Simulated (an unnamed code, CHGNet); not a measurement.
**Tetradymite Sb₂Te₃: volume per atom by level of theory**

No measured value is used here.

```csv
level (code),value (Å³/atom)
CHGNet 0.3.0 (CHGNet),[?]
LDA (unnamed code),[?]
PBE (unnamed code),34.16
PBEsol (unnamed code),31.47
PBE-D3(BJ) (unnamed code),31.48
r²SCAN+rVV10 (unnamed code),32.80
```

### Question
Complete the blanks.

### Answer

- CHGNet 0.3.0 (CHGNet), value (Å³/atom): 36.34
- LDA (unnamed code), value (Å³/atom): 30.72

LDA, PBE, PBEsol: the cell comes from a level without a dispersion term, which matters for the spacing of layers, chains or molecules. Cutoffs and k meshes differ between the levels. The unnamed code's density-functional and Hartree–Fock values are scalar-relativistic unless marked +SOC, with PAW data made under PBE.

Machine-learned potentials (CHGNet 0.3.0) are trained on DFT data, which may include these solids.
